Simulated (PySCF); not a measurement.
Stick spectrum of a doublet radical in fast tumbling, microwave frequency 9.356 GHz, simulated to first order from computed parameters.

Lines, field (mT) (relative intensity): 328.79 (1), 329.14 (1), 329.48 (1), 330.77 (1), 331.11 (1), 331.19 (3), 331.46 (1), 331.54 (3), 331.88 (3), 333.17 (3), 333.51 (3), 333.60 (3), 333.86 (3), 333.94 (3), 334.28 (3), 335.57 (3), 335.92 (3), 336.00 (1), 336.26 (3), 336.34 (1), 336.68 (1), 337.97 (1), 338.32 (1), 338.66 (1)

What is g?

The pattern is symmetric about 333.73 mT, so g = hν/(μB·B0) = 9356/(13.99624 × 333.73) = 2.0030, a shift of +0.7 × 10⁻³ from the free-electron value.

Which couplings and how many nuclei make this pattern?

The first two lines at either end are about 0.34 mT apart, which is the smallest coupling, and their intensity ratio 1:1 counts the nuclei that share it. In full: a 1:3:3:1 quartet of 2.40 mT (67 MHz), from 3 nuclei of spin 1/2; a 1:1 doublet of 1.98 mT (55 MHz), from 1 nucleus of spin 1/2; a 1:1:1 triplet of 0.34 mT (10 MHz), from 1 nucleus of spin 1. Check: Σ 2nI·a is the distance from the first to the last line, 9.87 mT.

The radical has the formula C3H4N. Propose a structure, and say which nuclei carry the couplings.

The pattern alone needn't single out one isomer; the structure behind this simulation is `C[CH]C#N` [radical], numbered [CH3:1][CH:2][C:3]#[N:4] (hydrogens: H5, H6, H7 on C1; H8 on C2). 2.40 mT: 1H at H5/H6/H7 (β, 2 bonds from C2; computed sign +); 1.98 mT: 1H at H8 (α, 1 bond from C2; computed sign −); 0.34 mT: 14N at N4 (2 bonds from C2; computed sign +). Largest spin populations (Mulliken): C2 (+0.83), N4 (+0.41), C3 (-0.21) and C1 (-0.07). The angles at C2 add up to 360.0°, so it is planar; its axial dipolar tensor and the negative coupling of its proton fit spin in a p orbital normal to that plane.

The calculation used UKS B3LYP, pcH-1 on C H N, non-relativistic, mean-field spin-orbit, GIAO (PySCF 2.14.0). Isolated species at its GFN2-xTB geometry, gas phase. A GFN2-xTB geometry isn't a minimum of the functional, and hyperfine couplings can be far from their values at a DFT geometry. No stability test was run, so a lower SCF solution isn't excluded.

Means are taken over nuclei equivalent by connectivity, which assumes that they swap fast. The three 1H nuclei of mean +67.3 MHz run from 2.1 to 100.3 MHz in the frozen geometry.

First-order positions only. To second order lines move to lower field by a²/(2B0)·[J(J+1) − M²], with J the total spin of the equivalent nuclei and M its projection: up to 0.03 mT for the 2.40 mT coupling at this field, and inner lines split by J.

Rare isotopes and splittings under 0.04 mT were left out of the simulation.

The PySCF run behind this (8 atoms in its input) took 15 s on one thread (processor not recorded).
